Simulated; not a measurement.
## Counterpoise correction, worked out

The pair of CH4 (SMILES C, atoms 1–5) and CH3NO (SMILES NC=O, atoms 6–11), both closed shells, in one local arrangement (a lower one may exist), relaxed at PBE0-D4/def2-TZVP:

C1  (0.052, 0.095, -2.051)
H2  (-1.018, -0.100, -1.959)
H3  (0.369, 0.798, -1.280)
H4  (0.249, 0.519, -3.035)
H5  (0.608, -0.839, -1.953)
N6  (-0.297, -0.660, 1.435)
C7  (0.200, 0.474, 1.972)
O8  (0.627, 1.411, 1.340)
H9  (-0.331, -0.760, 0.434)
H10  (-0.640, -1.401, 2.018)
H11  (0.180, 0.463, 3.078)
(Å)

Basis: def2-TZVPPD; cores frozen in the correlated methods.

MP2 total energies in eV:

| system | geometry | basis functions | energy |
| --- | --- | --- | --- |
| pair | pair | all | -5715.23470 |
| CH4 | as in the pair | all (partner as ghosts) | -1099.69197 |
| CH3NO | as in the pair | all (partner as ghosts) | -4615.48701 |
| CH4 | as in the pair | its own | -1099.68591 |
| CH3NO | as in the pair | its own | -4615.47811 |
| CH4 | free (PBE0-D4 minimum) | its own | -1099.68731 |
| CH3NO | free (PBE0-D4 minimum) | its own | -4615.47758 |

(1) Work out the interaction energy with and without the counterpoise correction, the superposition error, and the binding energy from the relaxed fragments.

T1 diagnostic: at most 0.017.

## Answers

(1) Without correction: -5715.23470 − (-1099.68591) − (-4615.47811) = -0.07068 eV.
With correction (each fragment in the whole basis): -5715.23470 − (-1099.69197) − (-4615.48701) = -0.05572 eV = -1.28 kcal/mol.
The superposition error is the difference, 0.01496 eV, 21 % of the uncorrected value: each fragment borrows its partner's functions.
Deformation from the free shapes: 0.00140 eV for CH4 and -0.00053 eV for CH3NO (a small negative value is possible, since the free shapes are minima of another method).
Binding energy from relaxed fragments: -0.05572 + 0.00140 + (-0.00053) = -0.05485 eV = -1.26 kcal/mol (electronic, without zero-point energy; negative means bound). For comparison, the corrected interaction energy by CCSD(T) at an estimated basis limit (MP2 extrapolated from triple and quadruple zeta, plus CCSD(T) − MP2 in triple zeta) is -0.067 eV.

For scale, one of the runs: CCSD(T)/def2-TZVPPD, 270 basis functions, launched by `dft run in.yaml --threads 4 --pin off --events-out ev --progress --plain --max-ram 9574MiB`. Time: 48 s of wall clock on 4 CPU threads of an AMD EPYC 9R45; the host was shared. Peak host memory: 7.3 GiB.
